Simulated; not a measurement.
in.yaml

```yaml
crystal:
  periodic: [false, false, false]
  atoms:
    - {symbol: B, position_ang: [0.000000, 0.000000, 1.956893]}
    - {symbol: Be, position_ang: [0.000000, 0.000000, -0.306107]}
    - {symbol: H, position_ang: [0.000000, 0.000000, -1.650786]}
basis:
  gaussian: {orbitals: cc-pVDZ}
correlation: {method: sc_nevpt2, electrons: outside_noble_gas, active_space: {window: {electrons: 4, orbitals: 8}}}
```

```sh
$ dft run in.yaml --threads 1 --pin off --events-out ev --progress --plain --max-ram 2393MiB
```

The program prints:

```
307 factors; integrals over basis functions are off by at most 7.4e-4 eV
mean field evaluation 1: about -1079.6454 eV, gradient 1.0e1 eV
mean field evaluation 2: about -1079.6816 eV, gradient 1.1e1 eV
mean field evaluation 4: about -1080.7872 eV, gradient 1.1e0 eV
mean field evaluation 8: about -1080.8016 eV, gradient 1.3e-3 eV
mean field evaluation 16: about -1077.6918 eV, gradient 1.3e-1 eV
mean field evaluation 32: about -1076.8519 eV, gradient 5.4e0 eV
mean field -1080.80164495 eV, -39.7187278583 hartree, gradient 5.7e-6 eV, S^2 0.000000; 4 other end points of the search recorded, 0 dependent functions left out; unrestricted orbitals would lower it
reference -1080.80164495 eV, -39.7187278583 hartree; 5, 5 occupied and 28, 28 virtual orbitals, 307 factors
state -1082.95527327 eV, -39.7978722393 hartree
state -1082.95527327 eV, -39.7978722393 hartree; corrected -1083.94820668 eV, -39.8343618690 hartree
state -1082.66775568 eV, -39.7873061627 hartree
state -1082.66775568 eV, -39.7873061627 hartree; corrected -1083.71629035 eV, -39.8258391009 hartree
state -1082.95527327 eV, -39.7978722393 hartree; corrected -1083.94820668 eV, -39.8343618690 hartree
Total energy: -1083.94820668 eV, -39.8343618690 hartree
```

Natural occupations: 1.9307 1.8644 0.0674 0.0674 0.0351 0.0131 0.0131 0.0088.

Ran on 1 thread of Intel Xeon, shared host: 1.7 s wall, 0.14 GiB peak host memory.
